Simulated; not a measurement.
The pair A = CH4 (SMILES C) (first 5 atoms), B = C2H4 (SMILES C=C); geometry from B3LYP-D3(BJ)/def2-TZVP.
(charge 0, multiplicity 1):
```csv
atom,x (Å),y (Å),z (Å)
C,-0.0239,0.0088,-0.1042
H,-0.3670,1.0058,-0.3776
H,0.8961,0.0877,0.4735
H,-0.7879,-0.4864,0.4934
H,0.1627,-0.5701,-1.0077
C,0.2387,-0.6317,3.7222
C,-0.1983,0.6168,3.6519
H,0.4155,-1.1210,4.6725
H,0.4377,-1.2153,2.8318
H,-0.3744,1.1046,2.7012
H,-0.3974,1.2013,4.5420
```

Frozen-core correlation. MP2 and its Hartree–Fock in aug-cc-pVTZ are density fitted.

Codes used: the program. Values without a source in brackets are computed.

The counterpoise-corrected interaction energy is E(AB) − E(A in the pair's basis) − E(B in the pair's basis). Total energies (hartree):

```json
[
 {"level": "HF/aug-cc-pVDZ", "AB": "-118.2428662", "A in the pair's basis": "-40.1998675", "B in the pair's basis": "-78.0438490"},
 {"level": "MP2/aug-cc-pVDZ", "AB": "-118.6976824", "A in the pair's basis": "-40.3681375", "B in the pair's basis": "-78.3284740"},
 {"level": "HF/aug-cc-pVTZ", "AB": "-118.2776457", "A in the pair's basis": "-40.2135963", "B in the pair's basis": "-78.0649054"},
 {"level": "MP2/aug-cc-pVTZ", "AB": "-118.8203872", "A in the pair's basis": "-40.4145607", "B in the pair's basis": "-78.4045147"},
 {"level": "CCSD(T)/aug-cc-pVDZ", "AB": "-118.7657076", "A in the pair's basis": "-40.3959715", "B in the pair's basis": "-78.3686619"}
]
```

**Question.** Work out the counterpoise-corrected interaction energy at the basis-set limit: extrapolate the MP2 correlation part as X⁻³, take Hartree–Fock from the larger set, and add the CCSD(T) − MP2 difference of aug-cc-pVDZ.

**Answer.** 
1. Differences (1 hartree = 627.509 kcal/mol): HF/aug-cc-pVDZ 0.534; MP2/aug-cc-pVDZ -0.672; HF/aug-cc-pVTZ 0.537; MP2/aug-cc-pVTZ -0.823; CCSD(T)/aug-cc-pVDZ -0.674.
2. Correlation parts, MP2 less HF: -1.206 in aug-cc-pVDZ (X = 2), -1.360 in aug-cc-pVTZ (X = 3).
3. Limit (3³·(-1.360) − 2³·(-1.206))/(3³ − 2³) = -1.425; with HF/aug-cc-pVTZ it gives -0.888.
4. CCSD(T) less MP2 in aug-cc-pVDZ: -0.002.
Result: -0.89 kcal/mol, against -0.67 at MP2/aug-cc-pVDZ. It is an estimate of this method's limit, not of the exact value.
